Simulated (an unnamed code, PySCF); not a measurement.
Species: C$_{3}$H$_{6}$O$_{2}$, charge 0, multiplicity 1. SMILES: CCOC=O
Geometry from a B3LYP-D3(BJ)/def2-TZVP (unnamed code) optimisation:
```
C
H 1 1.0907
H 1 1.0907 2 107.81
O 1 1.4497 2 108.43 3 -117.21
C 4 1.3360 1 116.26 2 58.40
O 5 1.1996 4 126.06 1 0.00
H 5 1.0986 6 124.78 4 180.00
C 1 1.5097 2 112.21 3 124.05
H 8 1.0905 1 110.97 2 179.56
H 8 1.0905 9 108.48 1 122.15
H 8 1.0913 9 108.35 10 117.43
```


Property: enthalpy of formation at 298 K (from the atomisation energy, B3LYP-D3(BJ)/def2-TZVP harmonic zero-point and thermal terms from PySCF, and the atoms' enthalpies of formation in the G2/97 table; no spin-orbit terms, and no core term in the frozen-core levels), in kcal/mol. Cores are frozen in the correlated levels unless marked. Open shells are spin-unrestricted. No spin-orbit coupling. No relativistic terms. The coupled-cluster limit lacks core correlation, which all-electron functionals hold. Basis-set limits of correlation are two-point, X^-3; Hartree-Fock from the larger set. [CCSD(T)-MP2]/basis is that difference in the basis named.

```
level                                                                 program  enthalpy of formation at 298 K (kcal/mol)  minus last row
-------------------------------------------------------------  --------------  -----------------------------------------  --------------
B3LYP/def2-TZVPD                                                      unnamed                                      -86.1             7.0
BHLYP-D3(BJ)/def2-TZVPD                                       unnamed + dftd3                                      -51.9            41.2
HSE06-D3(BJ)/def2-TZVPD                                       unnamed + dftd3                                      -97.9            -4.8
HSE06-D4/def2-TZVPD                                           unnamed + dftd4                                      -98.4            -5.3
CAM-B3LYP/def2-TZVPD                                                  unnamed                                      -94.8            -1.7
wB97M-V/def2-TZVPD                                                    unnamed                                      -94.8            -1.7
B2PLYP/def2-TZVPD                                                     unnamed                                      -81.2            11.9
MP2/6-31G*                                                            unnamed                                      -25.9            67.2
RI-MP2/cc-pVTZ                                                        unnamed                                      -88.6             4.5
RI-MP2/CBS(aug-cc-pVTZ,aug-cc-pVQZ)                                   unnamed                                     -116.9           -23.8
RI-MP2/CBS(cc-pVTZ,cc-pVQZ)                                           unnamed                                     -116.6           -23.5
SCS-MP2/STO-3G                                                        unnamed                                      -20.8            72.3
SCS-MP2/6-31G                                                         unnamed                                       76.3           169.4
SCS-MP2/6-31G*                                                        unnamed                                      -12.7            80.4
SCS-MP2/aug-cc-pVDZ                                                   unnamed                                      -35.4            57.7
SCS-MP2/aug-cc-pVTZ                                                   unnamed                                      -86.2             6.9
CCSD(T)/STO-3G                                                        unnamed                                      -36.3            56.8
CCSD(T)/6-31G                                                         unnamed                                       82.4           175.5
CCSD(T)/cc-pVDZ                                                       unnamed                                      -12.4            80.7
CCSD(T)/cc-pwCVTZ                                                     unnamed                                      -66.4            26.7
RI-MP2/CBS(aug-cc-pVTZ,aug-cc-pVQZ)+[CCSD(T)-MP2]/aug-cc-pVTZ         unnamed                                      -93.1             0.0
```
